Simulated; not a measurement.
The input, for the program:

```yaml
crystal:
  periodic: [false, false, false]
  atoms:
    - {symbol: Si, position_ang: [0.048902, 0.034767, 0.526521]}
    - {symbol: C, position_ang: [-0.115972, -0.118844, -1.322572]}
    - {symbol: H, position_ang: [-0.039352, 1.328494, 1.230763]}
    - {symbol: H, position_ang: [1.259099, -0.810281, 0.948788]}
    - {symbol: H, position_ang: [-1.274645, -0.829414, 0.845905]}
    - {symbol: H, position_ang: [0.074228, 0.758608, -1.936684]}
basis:
  gaussian: {orbitals: aug-cc-pVTZ}
magnetization: {spin_polarized: false}
correlation: {method: ccsdtq, electrons: all}
```

```sh
$ dft run in.yaml --threads 1 --pin off --events-out ev --progress --plain --max-ram 2393MiB
```

Question: What does the program do with this input?

Answer: Out of memory. The input was made wrong on purpose (too large for memory), so the run isn't a sound calculation of what was asked.
```
2194 factors; integrals over basis functions are off by at most 2.0e-7 eV
mean field evaluation 1: about -8950.7168 eV, gradient 1.7e1 eV
mean field evaluation 2: about -8950.7215 eV, gradient 1.7e1 eV
mean field evaluation 4: about -8952.2886 eV, gradient 2.5e0 eV
mean field evaluation 8: about -8952.3343 eV, gradient 1.7e-1 eV
mean field evaluation 16: about -8952.3241 eV, gradient 5.0e-1 eV
mean field evaluation 32: about -8949.6674 eV, gradient 5.6e-4 eV
mean field -8952.33487582 eV, -328.9922385759 hartree, gradient 7.3e-6 eV, S^2 0.000000; 1 other end points of the search recorded, 0 dependent functions left out; unrestricted orbitals would lower it
determinant -8952.33487582 eV, -328.9922385759 hartree, with singles and doubles -8963.13640146 eV, -329.3891873215 hartree
determinant -8949.66743135 eV, -328.8942117997 hartree, with singles and doubles -8960.69309759 eV, -329.2993975605 hartree
reference -8952.33487582 eV, -328.9922385759 hartree; 12, 12 occupied and 176, 176 virtual orbitals, 2194 factors
second order -9.36787166 eV of doubles, -0.00000000 eV of singles
Error: with its amplitudes the run needs 48088.82 GiB of memory by its plan, which may be too low or too high, and 2.33 GiB are given
refused for memory
```

Timing: the CCSDTQ/aug-cc-pVTZ run behind this (6 atoms in its input) lasted 55 s of wall time on one thread of Intel Xeon at 2.5 GHz. The host was shared, so the time is rough. The program was a development build.
